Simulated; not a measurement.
Isomers of C$_{4}$H$_{5}$N, relaxed with PBE0-D4/def2-TZVP; electronic energies, one conformer each and not always the lowest. Functionals use def2-TZVPP; CBS adds triple-zeta CCSD(T) − MP2 to the MP2 limit of def2-TZVPP and def2-QZVPP.

**Question.** Order them by energy at frozen-core CCSD(T)/CBS, lowest first. (An estimate is asked.)
A. `C=C1CC1=N`
B. `c1cc[nH]c1`
C. `C/C=C\C#N`
D. `CC1=NC=C1`
E. `N#CC1CC1`
F. `C=NC#CC`
G. `C=CCC#N`

**Answer.** B (0.0 kcal/mol), C (11.2 kcal/mol), G (15.1 kcal/mol), E (20.2 kcal/mol), F (54.0 kcal/mol), A (61.8 kcal/mol), D (72.0 kcal/mol).

**Question.** How do PBE0-D4, r2SCAN-D4, B3LYP, MP2/CBS(def2) place them (kcal/mol, against `c1cc[nH]c1`)? (Best estimate.)

**Answer.** The program gave:
| isomer | PBE0-D4 | r2SCAN-D4 | B3LYP | MP2/CBS(def2) |
| --- | --- | --- | --- | --- |
| `C/C=C\C#N` | 18.8 | 15.6 | 10.2 | 15.8 |
| `C=CCC#N` | 24.2 | 21.8 | 15.8 | 20.2 |
| `CC1=NC=C1` | 78.5 | 79.0 | 75.4 | 80.3 |
| `N#CC1CC1` | 24.8 | 23.7 | 21.2 | 22.6 |
| `C=C1CC1=N` | 62.0 | 60.5 | 58.1 | 68.1 |
| `C=NC#CC` | 58.3 | 55.5 | 49.1 | 59.1 |

B3LYP here is the variant with VWN-RPA as its local correlation; programs differ in this.

Wall-clock times of runs on species here (10 atoms): PBE0-D4/def2-TZVPP single point (7 runs), 1.5 to 7.5 s each; PBE0-D4/def2-TZVP vibrational analysis (6 runs), 76 s to 6.1 min each. They ran on 2 to 4 threads of various AMD EPYC, Arm Neoverse and Intel Xeon processors (where recorded). Some hosts were shared with other jobs. The program was a development build.
